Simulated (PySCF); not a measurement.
Species: C₃H₇P.
Bonds: C1–C2 (double), C2–P3, P3–C4. Hydrogens: H5, H6 on C1; H7 on C2; H8 on P3; H9, H10, H11 on C4.

The same species was optimised twice, with GFN2-xTB and with PBE0-D3(BJ)/def2-SVP (PySCF), and the same property calculations (PySCF, gas phase) were run on both structures.

```
     coordinate  GFN2-xTB  PBE0-D3(BJ)/def2-SVP  change
      P3–H8 (Å)     1.401                 1.429  +0.028
      C1–H5 (Å)     1.078                 1.095  +0.017
      C1–H6 (Å)     1.078                 1.095  +0.017
      C2–H7 (Å)     1.085                 1.099  +0.014
      C1=C2 (Å)     1.323                 1.336  +0.013
     C4–H10 (Å)     1.088                 1.100  +0.012
     C4–H11 (Å)     1.089                 1.100  +0.011
      C4–H9 (Å)     1.088                 1.099  +0.011
      C2–P3 (Å)     1.817                 1.821  +0.004
      P3–C4 (Å)     1.857                 1.857   0.000
   C2–P3–C4 (°)      97.7                 100.5    +2.8
   C4–P3–H8 (°)      96.0                  98.1    +2.1
   C1–C2–H7 (°)     120.5                 118.8    -1.7
   P3–C4–H9 (°)     111.4                 113.2    +1.8
   C1–C2–P3 (°)     125.3                 126.7    +1.4
   C2–P3–H8 (°)      95.6                  97.0    +1.4
 H10–C4–H11 (°)     108.5                 107.5    -1.0
   C2–C1–H6 (°)     122.0                 121.4    -0.6
C1–C2–P3–C4 (°)       121                   118      -3
```

Rotational constants: A = 13057, B = 3515, C = 3110 MHz (GFN2-xTB) against A = 13172, B = 3391, C = 3043 MHz (PBE0-D3(BJ)/def2-SVP). Point groups within 0.08 Å: C1 and C1.

On the GFN2-xTB structure: HOMO (eV) -6.65 [PBE0/pcSseg-1]; LUMO (eV) -0.13 [PBE0/pcSseg-1]; dipole (D) 1.22 [PBE0/pcSseg-1]; GIAO shielding of C1 (ppm) 58.8 [PBE0/pcSseg-1]; GIAO shielding of C2 (ppm) 39.2 [PBE0/pcSseg-1]; GIAO shielding of P3 (ppm) 399.2 [PBE0/pcSseg-1]; GIAO shielding of C4 (ppm) 177.3 [PBE0/pcSseg-1].

Problem. What do these properties become on the PBE0-D3(BJ)/def2-SVP structure?

Solution. 
```tsv
property	level	on GFN2-xTB	on PBE0-D3(BJ)/def2-SVP	change
HOMO (eV)	PBE0/pcSseg-1	-6.65	-6.61	+0.04
LUMO (eV)	PBE0/pcSseg-1	-0.13	-0.22	-0.09
dipole (D)	PBE0/pcSseg-1	1.22	1.22	0.00
energy, GFN2-xTB geometry as zero (kcal/mol)	PBE0/pcSseg-1	0.0	-0.9	-0.9
GIAO shielding of C1 (ppm)	PBE0/pcSseg-1	58.8	54.4	-4.4
GIAO shielding of C2 (ppm)	PBE0/pcSseg-1	39.2	37.5	-1.7
GIAO shielding of P3 (ppm)	PBE0/pcSseg-1	399.2	386.7	-12.5
GIAO shielding of C4 (ppm)	PBE0/pcSseg-1	177.3	175.5	-1.8
```

The heavy atoms differ by 0.031 Å rms after alignment. Among all bonds P3–H8 changes most (+0.028 Å). Changes are differences of the printed values. Neither structure is proved a minimum here.

The values belong to the conformer `[CH2:1]=[CH:2][PH:3][CH3:4]`: C1–C2–P3–C4 118°.

Wall time of the runs with 11 atoms in the input: PBE0/pcSseg-1 NMR shielding (2 runs), 5 to 6.8 s each; PBE0-D3(BJ)/def2-SVP geometry optimisation, 12 s. They ran on one thread of Arm Neoverse V2 (where recorded). Each time covers all that its run computed. Some hosts were shared, so the times are rough.
